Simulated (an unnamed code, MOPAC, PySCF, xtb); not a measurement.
Dimer: HF (SMILES F) (first 2 atoms) with HF (SMILES F); geometry from B3LYP-D3(BJ)/def2-TZVP, rigid monomers moved along the line of their centres of mass till F1···H4 is 2.07 Å.
(charge 0, multiplicity 1):
```xyz
4

F     -0.00194    -0.04565     0.24124
H     -0.53058    -0.70195    -0.14685
F     -0.15284    -0.36095     3.20684
H     -0.00768    -0.13914     2.31348
```

Interaction energies are E(AB) − E(A) − E(B) at the monomers' geometry in the complex; basis-set methods are counterpoise corrected.

Cores are frozen in the correlated methods. CBS: X⁻³ extrapolation of the correlation energy, Hartree–Fock from the larger set. Rows in 6-31G* carry no dispersion term and start afresh at each structure (6-31G* with six Cartesian d functions). MP2/6-31G* freezes PySCF's default core. The state reached by PM6, PM7 isn't checked; PM7 holds dispersion and hydrogen-bond terms.

The values were computed with the unnamed code (Gaussian basis) for Hartree–Fock, density functionals and correlated methods; MOPAC for PM6, PM7 (differences of heats of formation); PySCF for 6-31G* rows, the dispersion terms; xtb for the GFN methods. Values without a source in brackets are computed.

```
level                                  interaction energy (kcal/mol)
-------------------------------------  -----------------------------
PM6                                                             1.31
PM7                                                             2.00
GFN2-xTB                                                       -4.27
r2SCAN-D3(BJ)/def2-TZVPPD                                      -4.43
PBE0-D3(BJ)/def2-TZVPPD                                        -4.30
MP2/6-31G*                                                     -4.51
CCSD/aug-cc-pVTZ                                               -3.92
CCSD(T)/aug-cc-pVDZ                                            -3.87
CCSD(T)/CBS(aug-cc-pVTZ, aug-cc-pVQZ)                            ___
```

Q: Fill in the missing entries.

A: 
- CCSD(T)/CBS(aug-cc-pVTZ, aug-cc-pVQZ), interaction energy (kcal/mol): -4.18

The unnamed code is an electronic-structure program.
